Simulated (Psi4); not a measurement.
**AlH2O (SMILES [O][AlH2]) at UM06-2X/def2-TZVPP**

Aim: the vertical ionisation energy of AlH2O at UM06-2X/def2-TZVPP, from 2 runs. 

The results are computed with Psi4 1.11.

## 1. The structure to begin with

The species is AlH2O (4 atoms), meant as a doublet with charge 0. As SMILES, `[O][AlH2]`. The coordinates come from a PBE0-D4/def2-TZVP relaxation.

Bond lengths: O1–Al2 1.727 Å, Al2–H3 1.578 Å, Al2–H4 1.578 Å. Angles: O1–Al2–H3 115.8°, O1–Al2–H4 115.8°, H3–Al2–H4 128.3°.

## 2. A single-point energy at UM06-2X/def2-TZVPP

Contents of job.dat:

```
memory 1.6 GB

molecule molecule1 {
  0 2
  O      0.11829686    -1.61817248     2.64826219
  Al     0.02135391     0.05650281    -0.15193398
  H     -2.17242915    -0.68181319    -2.03334531
  H      2.13746922     2.12934340    -0.50134434
  units au
  symmetry c1
  no_reorient
  no_com
}

set basis def2-TZVPP
set reference uks
set puream true
set e_convergence 1e-09
set d_convergence 1e-08
set scf_type pk
set dft_radial_points 99
set dft_spherical_points 590
set maxiter 200

e, wfn = energy('m06-2x', return_wfn=True)
oeprop(wfn, 'LOWDIN_CHARGES', 'DIPOLE', 'MULLIKEN_CHARGES')
```

Run with:

```bash
$ psi4 -i job.dat -o job.out -n 1
```

job.out:

```text
[...]
  Running in c1 symmetry.
[...]
  Nuclear repulsion =   43.785131009118416
[...]
  Multiplicity = 2
[...]
  Nalpha       = 12
  Nbeta        = 11
[...]
    Number of basis functions: 101
[...]
   @UKS iter   1:  -318.36354606544086   -4.34591e-01   8.39599e-03 DIIS/ADIIS
[...]
   @UKS iter  15:  -318.78511041315033   -2.84217e-12   3.61697e-09 DIIS
[...]
   @S^2 Observed:                7.545759732E-01
[...]
    Orbital Energies [Eh]
    ---------------------
    Alpha Occupied:
       1A    -56.855887     2A    -19.666039     3A     -4.389976
       4A     -2.896053     5A     -2.891807     6A     -2.890658
       7A     -1.085121     8A     -0.507590     9A     -0.491164
      10A     -0.430111    11A     -0.427085    12A     -0.373530
    Alpha Virtual:
      13A     -0.028759    14A      0.034488    15A      0.049597
      16A      0.109546    17A      0.142562    18A      0.164638
      19A      0.202425    20A      0.211133    21A      0.214342
      22A      0.242132    23A      0.275882    24A      0.316273
      25A      0.369503    26A      0.440959    27A      0.477952
[...]
  @UKS Final Energy:  -318.78511041315033
   => Energetics <=
    Nuclear Repulsion Energy =             43.7851310091184160
    One-Electron Energy =                -529.1144731002405024
    Two-Electron Energy =                 179.8288182577522889
    DFT Exchange-Correlation Energy =     -13.2845865797805445
    Empirical Dispersion Energy =           0.0000000000000000
    VV10 Nonlocal Energy =                  0.0000000000000000
    Total Energy =                       -318.7851104131503348
[...]
 Multipole Moments:
 ------------------------------------------------------------------------------------
     Multipole            Electronic (a.u.)      Nuclear  (a.u.)        Total (a.u.)
 ------------------------------------------------------------------------------------
 L = 1.  Multiply by 2.5417464519 to convert [e a0] to [Debye]
 Dipole X            :         -1.2091391            1.1890158           -0.0201233
 Dipole Y            :         11.1132235          -10.7633131            0.3499104
 Dipole Z            :        -17.2615243           16.6762661           -0.5852582
 Magnitude           :                                                    0.6821799
[...]
  Mulliken Charges: (a.u.)
   Center  Symbol    Alpha    Beta     Spin     Total
       1     O     4.63796  3.67137  0.96659 -0.30934
       2    AL     6.21373  6.23372 -0.01999  0.55256
       3     H     0.57416  0.54745  0.02670 -0.12161
       4     H     0.57415  0.54746  0.02670 -0.12161
   Total alpha = 12.00000, Total beta = 11.00000, Total charge = -0.00000
  Lowdin Charges: (a.u.)
   Center  Symbol    Alpha    Beta     Spin     Total
       1     O     4.45877  3.55861  0.90016 -0.01738
       2    AL     6.36885  6.29711  0.07174  0.33403
[...]
```

Run time: 45 s. Hardware: 1 thread of Intel Xeon Platinum 8375C at 2.90GHz (Ice Lake), shared host; peak memory 0.76 GiB.

## 3. The singlet cation: energy and forces at M06-2X/def2-TZVPP

Contents of alh2o.json:

```json
{
 "schema_name": "qcschema_input",
 "schema_version": 1,
 "molecule": {
  "schema_name": "qcschema_molecule",
  "schema_version": 2,
  "symbols": ["O", "Al", "H", "H"],
  "geometry": [0.11829686, -1.61817248, 2.64826219, 0.02135391, 0.05650281, -0.15193398, -2.17242915, -0.68181319, -2.03334531, 2.13746922, 2.1293434, -0.50134434],
  "molecular_charge": 1,
  "molecular_multiplicity": 1,
  "fix_symmetry": "c1"
 },
 "driver": "gradient",
 "model": {
  "method": "m06-2x",
  "basis": "def2-TZVPP"
 },
 "keywords": {
  "puream": true,
  "e_convergence": 1e-09,
  "d_convergence": 1e-08,
  "scf_type": "pk",
  "dft_radial_points": 99,
  "dft_spherical_points": 590,
  "scf_properties": ["DIPOLE", "MULLIKEN_CHARGES", "WIBERG_LOWDIN_INDICES"]
 }
}
```

Run with:

```bash
$ psi4 --qcschema alh2o.json -n 1 --memory 1600MB
```

stdout:

```text
[...]
  Running in c1 symmetry.
[...]
  Nuclear repulsion =   43.785131009118416
[...]
  Multiplicity = 1
[...]
  Nalpha       = 11
  Nbeta        = 11
[...]
    Number of basis functions: 101
[...]
   @RKS iter   1:  -317.83949068129078    8.94643e-02   8.32513e-03 DIIS/ADIIS
[...]
   @RKS iter  12:  -318.31545478682136   -4.26326e-12   6.21598e-09 DIIS
[...]
    Orbital Energies [Eh]
    ---------------------
    Doubly Occupied:
       1A    -57.144117     2A    -20.010509     3A     -4.678189
       4A     -3.182730     5A     -3.180081     6A     -3.179310
       7A     -1.360624     8A     -0.787747     9A     -0.717112
      10A     -0.700836    11A     -0.659917
[...]
  @RKS Final Energy:  -318.31545478682136
   => Energetics <=
    Nuclear Repulsion Energy =             43.7851310091184160
    One-Electron Energy =                -522.2868014190916028
    Two-Electron Energy =                 173.2982195763522384
    DFT Exchange-Correlation Energy =     -13.1120039532004071
    Empirical Dispersion Energy =           0.0000000000000000
    VV10 Nonlocal Energy =                  0.0000000000000000
    Total Energy =                       -318.3154547868214195
[...]
 Multipole Moments:
 ------------------------------------------------------------------------------------
     Multipole            Electronic (a.u.)      Nuclear  (a.u.)        Total (a.u.)
 ------------------------------------------------------------------------------------
 L = 1.  Multiply by 2.5417464519 to convert [e a0] to [Debye]
 Dipole X            :          0.0113505           -0.0547747           -0.0434242
 Dipole Y            :         -0.1929643            0.9427464            0.7497821
 Dipole Z            :          0.3221733           -1.5760525           -1.2538792
 Magnitude           :                                                    1.4615991
[...]
  Mulliken Charges: (a.u.)
   Center  Symbol    Alpha    Beta     Spin     Total
       1     O     3.97672  3.97672  0.00000  0.04657
       2    AL     6.12868  6.12868  0.00000  0.74263
       3     H     0.44729  0.44729  0.00000  0.10541
       4     H     0.44731  0.44731  0.00000  0.10539
   Total alpha = 11.00000, Total beta = 11.00000, Total charge =  1.00000
  Wiberg Bond Indices using Orthogonal Lowdin Orbitals:
[...]
  -Total Gradient:
     Atom            X                  Y                   Z
    ------   -----------------  -----------------  -----------------
       1        0.000298416136    -0.005132066414     0.008583451212
       2       -0.000151963149     0.002808158503    -0.004684152050
       3        0.007917761345     0.006377810872     0.000884967735
       4       -0.008064280565    -0.004051040126    -0.004788912284
[...]
```

The result, in JSON:

```text
{
 "driver": "gradient",
 "model": {
  "method": "m06-2x",
  "basis": "def2-TZVPP"
 },
 "success": true,
 "return_result": [0.00029841613568458306, -0.005132066414447932, 0.00858345121239154, -0.00015196314863455125, 0.0028081585034797733, -0.00468415204982589, 0.007917761344894747, 0.006377810871929011, 0.0008849677347588306, -0.008064280565400594, -0.0040510401255526435, -0.004788912283684445],
 "properties": {
  "calcinfo_nbasis": 101,
  "calcinfo_nmo": 101,
  "calcinfo_nalpha": 11,
  "calcinfo_nbeta": 11,
  "calcinfo_natom": 4,
  "nuclear_repulsion_energy": 43.785131009118416,
  "return_energy": -318.31545478682136,
  "return_gradient": [0.00029841613568458306, -0.005132066414447932, 0.00858345121239154, -0.00015196314863455125, 0.0028081585034797733, -0.00468415204982589, 0.007917761344894747, 0.006377810871929011, 0.0008849677347588306, -0.008064280565400594, -0.0040510401255526435, -0.004788912283684445],
  "scf_one_electron_energy": -522.2868014190916,
  "scf_two_electron_energy": 173.29821957635224,
  "scf_xc_energy": -13.112003953200407,
  "scf_dipole_moment": [-0.04342421024573574, 0.7497820753657717, -1.2538791872966402],
  "scf_total_energy": -318.31545478682136,
  "scf_total_gradient": [0.00029841613568458306, -0.005132066414447932, 0.00858345121239154, -0.00015196314863455125, 0.0028081585034797733, -0.00468415204982589, 0.007917761344894747, 0.006377810871929011, 0.0008849677347588306, -0.008064280565400594, -0.0040510401255526435, -0.004788912283684445],
  "scf_iterations": 12
 }
}
```

Wall time 32 s (1 thread of Intel Xeon Platinum 8375C at 2.90GHz (Ice Lake), shared host); peak memory 0.76 GiB.

## 4. Results

Level: UM06-2X/def2-TZVPP.

| quantity | value |
| --- | --- |
| doublet AlH2O: total energy | -318.78511 Eh |
| doublet AlH2O: dipole moment | 1.73 D |
| doublet AlH2O: HOMO energy (highest over α and β) | -10.16 eV |
| doublet AlH2O: LUMO energy (lowest over α and β) | -2.78 eV |
| doublet AlH2O: ⟨S²⟩ | 0.755 |
| singlet cation: total energy | -318.31545 Eh |
| singlet cation: HOMO energy | -17.96 eV |
| singlet cation: LUMO energy | -13.48 eV |
| singlet cation: HOMO–LUMO gap | 4.48 eV |
| singlet cation: largest force on an atom | 0.525 eV/Å |
| vertical ionisation energy (to the singlet cation) | 12.780 eV |

Removing an electron at fixed nuclei costs 12.78 eV (1233 kJ/mol). Only the singlet of the ionised species was computed; a triplet could lie lower. Mulliken charges (doublet AlH2O) run from -0.31 on O1 to +0.55 on Al2; they depend strongly on the basis. Mulliken charges (singlet cation) run from +0.05 on O1 to +0.74 on Al2.
